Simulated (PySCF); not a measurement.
# Spin-orbit coupling and the first ionisation energy along the noble gases

Two-component X2C-1e calculated with PySCF 2.14: MP2 on generalised Hartree-Fock spinors (GMP2), with spin-orbit coupling off and on (screened by Boettger's factors); no Breit or QED terms. Values in eV; the references (NIST) lie between the lowest levels. Elements whose determinants are no pure J levels are left out.

```
                                                                                        element                 configurations  spin-free  with spin-orbit   shift  reference
              Ne (x2c-TZVPall-2c with one added diffuse shell each of s, p, d type, 1s2 frozen)            [Ne] → [He] 2s2 2p5     21.578           21.542  -0.035     21.565
                Ar (x2c-TZVPall-2c with one added diffuse shell each of s, p type, [Ne] frozen)            [Ar] → [Ne] 3s2 3p5     15.671           15.609  -0.062     15.760
     Xe (x2c-TZVPall-2c with one added diffuse shell each of s, p, d, f type, [Ar] 3d10 frozen)       [Xe] → [Kr] 4d10 5s2 5p5     12.413           11.995  -0.418     12.130
Rn (x2c-TZVPall-2c with one added diffuse shell each of s, p, d, f type, [Kr] 4d10 4f14 frozen)  [Rn] → [Xe] 4f14 5d10 6s2 6p5     11.653           10.611  -1.042     10.748
```

Problem. Estimate the missing row, Kr (x2c-TZVPall-2c with one added diffuse shell each of s, p, d type, [Ne] frozen).

Solution. The calculation gives spin-free 14.061; with spin-orbit 13.841; shift -0.220. The reference value is 14.000.

The largest shift is at Rn, -1.042 eV, where spin-orbit coupling lowers the species with fewer electrons by more than the one with more (starting occupations closed and 6p1/2^2 6p3/2^3).

What remains against the references is mostly the basis and correlation beyond MP2.
